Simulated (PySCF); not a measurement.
An unknown is described by computed data only.

Formula: C3H4F2.

| Item | Value |
| --- | --- |
| Valence photoelectron | vertical ionisation energy: 10.41 eV [ΔSCF CAM-B3LYP/def2-SVPD] |
| UV, first state | lowest singlet excitation: 7.27 eV (171 nm, f = 0.082) [TDDFT CAM-B3LYP/def2-SVPD] |
| Dipole | 1.93 D [CAM-B3LYP/def2-SVPD] |
| UV, strongest line | among the 10 lowest singlet transitions: S2 at 7.37 eV (168 nm, f = 0.307) [TDDFT CAM-B3LYP/def2-SVPD] |
| 13C NMR | chemical shifts (computed TMS as zero) by class: 157.3 (1 C), 116.6 (1 C), 69.5 (1 C) ppm [GIAO HF/pcSseg-2] |
| XPS | C1s 291.1, C1s 293.3, C1s 293.5, F1s 692.4, F1s 693.5 eV [ΔSCF SCAN, pcX-2 on the ionised atom, pcseg-1 elsewhere, spin-free X2C] |
| Triplet | lowest triplet excitation (Tamm–Dancoff): 4.35 eV [TDA CAM-B3LYP/def2-SVPD] |
| Rotational structure | rotational constants A, B, C: 14.239, 2.622, 2.379 GHz [PBE0-D3(BJ)/def2-SVP] |

Gas-phase values; electronic properties from PySCF, density fitting. Levels stand in brackets. Geometry: PBE0-D3(BJ)/def2-SVP, one conformer, isolated molecule. Each NMR value is the plain mean over a class of atoms that symmetry, rotation or inversion makes alike.

**Question.** Give a SMILES that accounts for the data.

**Answer.** Numbering: `[F:1]/[CH:2]=[CH:3]\[CH2:4][F:5]`. Its formula, C3H4F2, gives 1 degree of unsaturation: 0 rings and 1 π bond in the structure found. 3 carbons fall into 3 classes; from least to most shielded: vinylic C–F carbon [C2] (157.3 ppm), alkene CH carbon [C3] (116.6 ppm), sp3 C–F carbon [C4] (69.5 ppm). The core levels belong to: C1s 291.1 eV, alkene CH carbon [C3]; C1s 293.3 eV, vinylic C–F carbon [C2]; C1s 293.5 eV, sp3 C–F carbon [C4]; F1s 692.4 eV, alkyl fluorine [F5]; F1s 693.5 eV, vinyl fluorine [F1]. The first electron is taken from the HOMO, whose largest Löwdin shares are 0.36 on the alkene CH carbon, 0.31 on the vinylic C–F carbon, 0.15 on the vinyl fluorine and 0.06 on the sp3 C–F carbon. The optimised geometry has point group C1 and is an asymmetric top. Structure: `F/C=C\CF`. Computed isomers that give other values at the same levels: `C=CC(F)F` (core binding energies: C1s 291.1, C1s 291.3, C1s 295.8, F1s 693.4 (×2) eV); `FC1(F)CC1` (13C chemical shifts (computed TMS as zero) by class: 101.2 (1 C), 9.7 (2 C) ppm); `C/C(F)=C/F` (13C chemical shifts (computed TMS as zero) by class: 153.5 (1 C), 137.7 (1 C), 14.2 (1 C) ppm). The assignments are read from this structure; whether some other isomer fits the data as well wasn't checked.

Shape of the structure used: `[F:1]/[CH:2]=[CH:3]\[CH2:4][F:5]`: C2–C3–C4–F5 129°.

Run times: 7 timed runs behind this (inputs of 9 atoms) took 6.8 to 18 s of wall time each (median 16 s), on one thread of Arm Neoverse V1 (where recorded). For example: HF/pcSseg-2 NMR shielding (3 runs), 6.8 to 7.8 s each; TDDFT CAM-B3LYP/def2-SVPD, 16 s; PBE0-D3(BJ)/def2-SVP geometry optimisation, 18 s. This isn't a like-for-like benchmark. Some hosts were shared with other jobs, which can slow a run.
